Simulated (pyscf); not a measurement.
# Elimination: H₃C–C(CH₃)(CH₃)–O–Sn(OH)(OH)–OH -> HO–Sn(OH)(OH)–OH + H₂C=C(CH₃)–CH₃

Gas phase, singlet surface, charge 0. Bonds broken: O2–C3, C4–H10. Bonds formed: O2–H10. PySCF, gas phase, ωB97X-D3(BJ)/def2-SVP geometries.

Transition state (Å):

```xyz
21

Sn    -0.2501     2.0594     0.6451
O     -1.1568     0.4202     1.0775
C     -0.3966    -1.4094     0.2760
C     -1.6689    -1.5847    -0.3258
C      0.7454    -0.8757    -0.5322
C     -0.0871    -2.0227     1.6039
O      1.5966     1.8524     1.3257
O     -1.0927     3.7206     1.3017
O     -0.0495     2.3850    -1.2951
H     -1.8181    -0.4325     0.2294
H     -1.7360    -1.4710    -1.4130
H     -2.3605    -2.2955     0.1388
H      1.4755    -0.3408     0.0917
H      0.3953    -0.2161    -1.3397
H      1.2476    -1.7441    -0.9952
H     -0.9931    -2.1084     2.2173
H      0.6714    -1.4425     2.1444
H      0.3063    -3.0381     1.4148
H      2.1878     2.5146     0.9470
H     -1.5550     3.5724     2.1361
H     -0.5937     3.1279    -1.5842
```

One imaginary mode, 1596i cm⁻¹; descent along it reached the two sides named, in the forms told below.

```csv
bond,change,reactant side (Å),saddle,product side
O2–C3,breaks,1.435,2.137,3.9
C4–H10,breaks,1.101,1.288,2.591
O2–H10,forms,2.590,1.372,0.963
```

Electronic energies relative to the reactant's lowest minimum found (kcal/mol):

```json
[
 {"level": "ωB97X-D3(BJ)/def2-TZVP", "barrier": "62.1", "reaction energy": "+21.2", "reverse barrier": "41.0"},
 {"level": "PBE/def2-TZVP", "barrier": "50.0", "reaction energy": "+13.4", "reverse barrier": "36.6"},
 {"level": "r²SCAN/def2-TZVP", "barrier": "54.4", "reaction energy": "+18.0", "reverse barrier": "36.4"},
 {"level": "B3LYP-D3(BJ)/def2-TZVP", "barrier": "55.0", "reaction energy": "+16.0", "reverse barrier": "38.9"},
 {"level": "PBE0-D3(BJ)/def2-TZVP", "barrier": "58.1", "reaction energy": "+19.8", "reverse barrier": "38.3"},
 {"level": "M06-2X/def2-TZVP", "barrier": "63.1", "reaction energy": "+19.1", "reverse barrier": "44.0"},
 {"level": "ωB97M-D3(BJ)/def2-TZVP", "barrier": "59.0", "reaction energy": "+17.3", "reverse barrier": "41.8"},
 {"level": "HF/def2-TZVP", "barrier": "72.2", "reaction energy": "+8.5", "reverse barrier": "63.7"}
]
```

With ωB97M-D3(BJ)/def2-TZVP energies and thermal terms (ideal gas, 1 atm, RRHO with modes under 100 cm⁻¹ raised to 100, one conformer, R ln 2 for chiral ones without a mode under 150 cm⁻¹), in kcal/mol:

```tsv
T (K)	ΔH‡	ΔG‡	ΔH	ΔG
298	54.7	54.5	+14.7	+1.3
600	54.8	54.3	+14.5	-12.3
900	54.8	54.0	+13.7	-25.5
1200	54.6	53.7	+12.7	-38.4
```

On the product side the descent ends in a bound adduct (not fully relaxed), 8.7 kcal/mol under the separated species and 49.6 kcal/mol under the saddle at ωB97X-D3(BJ)/def2-TZVP. One saddle was located; it need not be the lowest between these sides. Elements past Kr carry the def2 core potentials, without spin-orbit coupling.
